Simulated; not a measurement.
in.yaml

```yaml
crystal:
  periodic: [false, false, false]
  atoms:
    - {symbol: Sn, position_ang: [0.000000, -0.009276, 0.000000]}
    - {symbol: H, position_ang: [0.000000, 0.546252, -1.622566]}
    - {symbol: H, position_ang: [0.000000, 0.546252, 1.622566]}
basis:
  gaussian: {orbitals: def2-SVP}
magnetization: {spin_polarized: false, initial_magnetization: 2}
correlation: {method: fic_mrcisd_q, electrons: valence}
```

```sh
$ dft run in.yaml --threads 1 --pin off --events-out ev --progress --plain --max-ram 2393MiB
```

(1) How does this run end?

Results:

(1) Refused. The input was made wrong on purpose (method needs an active space), so the run isn't a sound calculation of what was asked.
```
Error: this correlation method needs an active space: name one as the reference
```

The CCSD(T)/def2-SVP run behind this (3 atoms in its input) lasted 0.03 s of wall time on one thread of Arm Neoverse V2. The host was shared, so the time is rough. The program was a development build.
